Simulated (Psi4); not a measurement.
# C3N2 (SMILES N#C[C]C#N) at U-wB97X/aug-cc-pVDZ

Aim: the vertical electron affinity of C3N2 at U-wB97X/aug-cc-pVDZ, from 2 runs. 

The calculation is run with Psi4 1.11.

3 further runs of the same task are left out: 3 set aside as unsound or not needed.

### 1 The molecule

C3N2: 5 atoms, total charge 0, spin state triplet. As SMILES, `N#C[C]C#N`. The coordinates come from a GFN2-xTB relaxation.

Bond lengths: N1–C2 1.174 Å, C2–C3 1.306 Å, C3–C4 1.306 Å, C4–N5 1.175 Å. Angles: N1–C2–C3 179.6°, C2–C3–C4 178.1°, C3–C4–N5 179.7°.

### 2 Energy and gradient at U-wB97X/aug-cc-pVDZ

c3n2_ase.py reads:

```python
import numpy as np
from ase.calculators.psi4 import Psi4
from ase import Atoms

mol = Atoms(['N', 'C', 'C', 'C', 'N'], positions=[
    [1.532090, -0.692390, 1.823170],
    [0.795650, -0.360720, 0.970750],
    [-0.020320, 0.001870, 0.017360],
    [-0.802850, 0.361180, -0.964270],
    [-1.504560, 0.690070, -1.847020],
])
calc = Psi4(atoms=mol, method='wb97x', basis='aug-cc-pVDZ', memory='1600MB', num_threads=1, charge=0, multiplicity=3, label='calc', reference='uks')
calc.psi4.set_options({'puream': True, 'e_convergence': 1e-09, 'd_convergence': 1e-08, 'scf_type': 'pk', 'dft_radial_points': 99, 'dft_spherical_points': 590, 'maxiter': 200})
mol.calc = calc

forces = mol.get_forces()
print(f'energy: {mol.get_potential_energy():.6f} eV')
print('forces / eV A^-1')
print(np.round(forces, 5))
```

Launch:

```bash
$ python c3n2_ase.py
```

calc.dat:

```text
[...]
  Running in c1 symmetry.
[...]
  Nuclear repulsion =  109.204505553088751
[...]
  Multiplicity = 3
[...]
  Nalpha       = 17
  Nbeta        = 15
[...]
    Number of basis functions: 115
[...]
   @UKS iter   1:  -223.52377367612826   -1.17827e+00   3.84659e-03 ADIIS/DIIS
[...]
   @UKS iter  14:  -223.62939349179982   -2.16005e-12   3.88175e-09 DIIS
[...]
   @S^2 Observed:                2.124292978E+00
[...]
    Orbital Energies [Eh]
    ---------------------
    Alpha Occupied:
       1A    -14.489508     2A    -14.489386     3A    -10.406320
       4A    -10.375101     5A    -10.375075     6A     -1.117081
       7A     -1.108355     8A     -0.989328     9A     -0.827162
      10A     -0.594025    11A     -0.594020    12A     -0.553787
      13A     -0.548507    14A     -0.527059    15A     -0.527046
      16A     -0.403861    17A     -0.403815
    Alpha Virtual:
      18A      0.049149    19A      0.049204    20A      0.054541
      21A      0.080093    22A      0.085119    23A      0.085131
      24A      0.107940    25A      0.140683    26A      0.140722
[...]
  @UKS Final Energy:  -223.62939349179982
   => Energetics <=
    Nuclear Repulsion Energy =            109.2045055530887510
    One-Electron Energy =                -516.0493513579822320
    Two-Electron Energy =                 204.3259919905810875
    DFT Exchange-Correlation Energy =     -21.1105396774874627
    Empirical Dispersion Energy =           0.0000000000000000
    VV10 Nonlocal Energy =                  0.0000000000000000
    Total Energy =                       -223.6293934917998172
[...]
 Multipole Moments:
 ------------------------------------------------------------------------------------
     Multipole            Electronic (a.u.)      Nuclear  (a.u.)        Total (a.u.)
 ------------------------------------------------------------------------------------
 L = 1.  Multiply by 2.5417464519 to convert [e a0] to [Debye]
 Dipole X            :         -0.0209537           -0.0000749           -0.0210286
 Dipole Y            :          0.0018709            0.0000063            0.0018772
 Dipole Z            :          0.0174417            0.0000649            0.0175066
 Magnitude           :                                                    0.0274264
[...]
  -Total Gradient:
     Atom            X                  Y                   Z
    ------   -----------------  -----------------  -----------------
       1       -0.015618101086     0.006922018256    -0.018637813415
       2       -0.000973753759     0.000614798693    -0.000588338264
       3        0.000567022397     0.000017459573    -0.000847766205
       4        0.000975883701    -0.000793323460     0.001522401081
       5        0.015046705647    -0.006760698653     0.018553164776
[...]
```

The script printed:

```text
energy: -6085.265753 eV
forces / eV A^-1
[[ 8.0312e-01 -3.5594e-01  9.5839e-01]
 [ 5.0070e-02 -3.1610e-02  3.0250e-02]
 [-2.9160e-02 -9.0000e-04  4.3590e-02]
 [-5.0180e-02  4.0790e-02 -7.8290e-02]
 [-7.7373e-01  3.4765e-01 -9.5404e-01]]
```

Wall time 54 s (1 thread of AMD EPYC 9R45 (Zen 5), shared host); peak memory 0.87 GiB.

### 3 The doublet anion: a single-point energy at U-wB97X/aug-cc-pVDZ

c3n2.xyz reads:

```xyz
5
C3N2
N      1.532090    -0.692390     1.823170
C      0.795650    -0.360720     0.970750
C     -0.020320     0.001870     0.017360
C     -0.802850     0.361180    -0.964270
N     -1.504560     0.690070    -1.847020
```

run.py reads:

```python
import psi4

psi4.set_memory('1600 MB')
psi4.set_num_threads(1)
psi4.set_output_file('psi4.out', False)

with open('c3n2.xyz') as f:
    atoms = ''.join(f.readlines()[2:])
m = psi4.geometry('-1 2\n' + atoms + 'symmetry c1\nno_reorient\nno_com')

options = {'reference': 'uks', 'puream': True, 'e_convergence': 1e-09, 'd_convergence': 1e-08, 'scf_type': 'pk', 'dft_radial_points': 99, 'dft_spherical_points': 590, 'maxiter': 200}
psi4.set_options(options)

e_tot, wfn = psi4.energy("wb97x/aug-cc-pVDZ", return_wfn=True)
psi4.oeprop(wfn, "LOWDIN_CHARGES", "MULLIKEN_CHARGES", "DIPOLE", title="WB97X")
print(f'wb97x/aug-cc-pVDZ energy: {e_tot:.10f} Eh')
```

Launch:

```bash
$ python run.py
```

psi4.out:

```text
[...]
  Running in c1 symmetry.
[...]
  Nuclear repulsion =  109.204505553088751
[...]
  Multiplicity = 2
[...]
  Nalpha       = 17
  Nbeta        = 16
[...]
    Number of basis functions: 115
[...]
   @UKS iter   1:  -223.53880315475769   -1.19330e+00   5.25480e-03 DIIS/ADIIS
[...]
   @UKS iter  15:  -223.73126234805349   -4.20641e-12   6.88018e-09 DIIS
[...]
   @S^2 Observed:                7.887769425E-01
[...]
    Orbital Energies [Eh]
    ---------------------
    Alpha Occupied:
       1A    -14.224014     2A    -14.223981     3A    -10.144147
       4A    -10.144070     5A    -10.110612     6A     -0.865043
       7A     -0.857059     8A     -0.718703     9A     -0.567506
      10A     -0.350102    11A     -0.336046    12A     -0.315401
      13A     -0.309653    14A     -0.289666    15A     -0.277513
      16A     -0.145955    17A     -0.121263
    Alpha Virtual:
      18A      0.198856    19A      0.205817    20A      0.215512
      21A      0.218889    22A      0.230230    23A      0.265962
      24A      0.271354    25A      0.276040    26A      0.276988
[...]
  @UKS Final Energy:  -223.73126234805349
   => Energetics <=
    Nuclear Repulsion Energy =            109.2045055530887510
    One-Electron Energy =                -524.0027630560120997
    Two-Electron Energy =                 212.3104995121610159
    DFT Exchange-Correlation Energy =     -21.2435043572911901
    Empirical Dispersion Energy =           0.0000000000000000
    VV10 Nonlocal Energy =                  0.0000000000000000
    Total Energy =                       -223.7312623480534910
[...]
 Multipole Moments:
 ------------------------------------------------------------------------------------
     Multipole            Electronic (a.u.)      Nuclear  (a.u.)        Total (a.u.)
 ------------------------------------------------------------------------------------
 L = 1.  Multiply by 2.5417464519 to convert [e a0] to [Debye]
 Dipole X            :         -0.0598624            0.0521375           -0.0077248
 Dipole Y            :          0.0047274           -0.0042708            0.0004566
 Dipole Z            :          0.0541176           -0.0451834            0.0089342
 Magnitude           :                                                    0.0118196
[...]
  Mulliken Charges: (a.u.)
   Center  Symbol    Alpha    Beta     Spin     Total
       1     N     3.93205  3.57723  0.35482 -0.50929
       2     C     2.94961  3.11203 -0.16241 -0.06164
       3     C     3.23580  2.62142  0.61438  0.14278
       4     C     2.94938  3.11227 -0.16289 -0.06165
       5     N     3.93316  3.57705  0.35611 -0.51021
   Total alpha = 17.00000, Total beta = 16.00000, Total charge = -1.00000
  Lowdin Charges: (a.u.)
   Center  Symbol    Alpha    Beta     Spin     Total
       1     N     3.64323  3.37885  0.26438 -0.02209
[...]
```

The script printed:

```text
wb97x/aug-cc-pVDZ energy: -223.7312623481 Eh
```

It took 38 s on 1 thread of AMD EPYC 9R45 (Zen 5), shared host; peak memory 0.84 GiB.

### 4 What came out

At U-wB97X/aug-cc-pVDZ:

```
                                         quantity          value
                       triplet C3N2: total energy  -223.62939 Eh
                      triplet C3N2: dipole moment         0.07 D
 triplet C3N2: HOMO energy (highest over α and β)      -10.99 eV
  triplet C3N2: LUMO energy (lowest over α and β)       -2.69 eV
                               triplet C3N2: ⟨S²⟩          2.124
           triplet C3N2: largest force on an atom     1.300 eV/Å
                      doublet anion: total energy  -223.73126 Eh
doublet anion: HOMO energy (highest over α and β)       -2.87 eV
 doublet anion: LUMO energy (lowest over α and β)        3.62 eV
                              doublet anion: ⟨S²⟩          0.789
vertical electron affinity (to the doublet anion)       2.772 eV
```

At fixed nuclei the extra electron is bound by 2.77 eV (64 kcal/mol). The largest force (triplet C3N2) is 1.30 eV/Å: the shape isn't a stationary point for this species at this level. ⟨S²⟩ (triplet C3N2) is 2.12 where a pure triplet has 2.00: the reference is spin-contaminated.
